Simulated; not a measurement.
Calculated with an electronic-structure code (gas phase, PBE0-D4/def2-TZVP geometries, no zero-point term in ΔE). CCSD(T)/CBS adds triple-zeta CCSD(T) − MP2 to the extrapolated MP2 energy (def2 sets, frozen cores). This one scheme is used for every species. DFT in def2-TZVPP. One conformer a species, not always the lowest.

`C#CC(C)O` + `PS` → `CC(O)SP` + `C#C`  (substitution at a C–C bond)

`C#CC(C)O`:

Cartesian coordinates in Å:
```
C -1.743 -0.243 1.500
C -0.963 -0.167 0.590
C -0.028 -0.096 -0.533
C 1.155 0.803 -0.229
O 0.488 -1.374 -0.863
H -2.428 -0.309 2.311
H -0.575 0.319 -1.393
H 1.821 0.825 -1.092
H 1.703 0.418 0.632
H 0.817 1.817 -0.011
H -0.246 -1.992 -0.912
```

`PS`:

Z-matrix (Å, degrees):
```
P
S 1 2.116
H 1 1.419 2 97.5
H 1 1.419 2 97.4 3 -94.1
H 2 1.342 1 94.4 3 -132.7
```

`CC(O)SP`:

Cartesian coordinates in Å:
```
C 0.758 1.596 -0.041
C 0.330 0.145 -0.088
O 0.049 -0.296 -1.381
S -1.098 -0.044 1.058
P -1.503 -2.103 1.048
H 1.048 1.888 0.969
H -0.057 2.251 -0.365
H 1.608 1.743 -0.711
H 1.122 -0.509 0.281
H -0.664 0.248 -1.736
H -1.400 -2.331 -0.349
H -0.192 -2.588 1.315
```

`C#C`:

Cartesian coordinates in Å:
```
C -0.208 -0.015 -0.561
C 0.208 0.015 0.561
H -0.579 -0.041 -1.559
H 0.579 0.041 1.559
```

```json
{"species": "`C#CC(C)O`", "r2SCANh energy (Eh)": "-231.12633"}
{"species": "`PS`", "r2SCANh energy (Eh)": "-741.31497"}
{"species": "`CC(O)SP`", "r2SCANh energy (Eh)": "-895.13431"}
{"species": "`C#C`", "r2SCANh energy (Eh)": "-77.30278"}
```

**Question.** Work out ΔE.

**Answer.** ΔE = (-895.13431) + (-77.30278) − (-231.12633) − (-741.31497) = 0.00421 Eh = +11.1 kJ/mol. CCSD(T)/CBS gives +7.0 kJ/mol.

Largest T1 diagnostic among the species: 0.013.

Leaving LDA and LC-ωPBE aside and taking each functional with its dispersion term where it has one, the values, not all of them listed here, spread over 8.8 kJ/mol, from revPBE-D4 to BHLYP-D4. LDA lies −3.1 kJ/mol from PBE without D4. The D4 term adds −8.0 kJ/mol with B3LYP and −4.4 kJ/mol with PBE0; it sums over pairs of atoms, weighted by their polarisabilities, and B3LYP, whose exchange is more repulsive, gets the larger term.

B3LYP here is the variant with VWN-RPA as its local correlation; programs differ in this.

Wall-clock times of runs on species here (4 to 12 atoms): revPBE-D4/def2-TZVPP single point (4 runs), 0.3 to 2.6 s each; PBE-D4/def2-TZVPP single point (4 runs), 0.4 to 3.2 s each; BHLYP-D4/def2-TZVPP single point (4 runs), 0.4 to 4 s each; LC-wPBE/def2-TZVPP single point (3 runs), 1.1 to 3.2 s each; CCSD(T)/def2-TZVPP single point (4 runs), 1.1 s to 4.2 min each; PBE0-D4/def2-TZVP vibrational analysis (4 runs), 6 s to 3.4 min each. They ran on 2 to 4 threads of Arm Neoverse V1 (where recorded). Some hosts were shared, and the program was a development build.
